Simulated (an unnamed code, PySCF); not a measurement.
Species: methanedithione, CS2 (charge 0, singlet). 
Structure (B3LYP-D3(BJ)/def2-TZVP (unnamed code) minimum search):
```
C
S 1 1.5527
S 1 1.5527 2 180.00
```
Charge 0, spin multiplicity 1.

Property: vertical ionisation energy (to the doublet state of charge +1; each state is the SCF solution reached for its spin; the UHF <S^2> is 1.03 for the doublet (pure: 0.75)), in eV. Conventions: valence correlation only, UHF/UKS for unpaired electrons, spin-orbit terms neglected. Non-relativistic. CBS marks a two-point X^-3 extrapolation of the correlation energy; Hartree-Fock from the larger set. The bracket is a focal-point correction in the basis named.

| level | program | vertical ionisation energy (eV) |
|---|---|---|
| RI-HF/aug-cc-pV(Q+d)Z | unnamed code | 8.70 |
| SVWN5/def2-TZVPD | unnamed code | 10.24 |
| CAM-B3LYP/def2-TZVPD | unnamed code | 10.04 |
| MP2/aug-cc-pV(D+d)Z | unnamed code | 10.56 |
| RI-MP2/CBS(aug-cc-pV(T+d)Z,aug-cc-pV(Q+d)Z) | unnamed code | 10.87 |
| SCS-MP2/aug-cc-pV(D+d)Z | unnamed code | 10.43 |
| RI-MP2/CBS(aug-cc-pV(T+d)Z,aug-cc-pV(Q+d)Z)+[CCSD(T)-MP2]/aug-cc-pV(T+d)Z | unnamed code | 10.20 |

For comparison, minus the highest occupied orbital energy (PySCF): 6.90 eV at BP86/def2-TZVPD, 10.14 eV at HF/def2-TZVPD, 7.88 eV at PW6B95/def2-TZVPD.
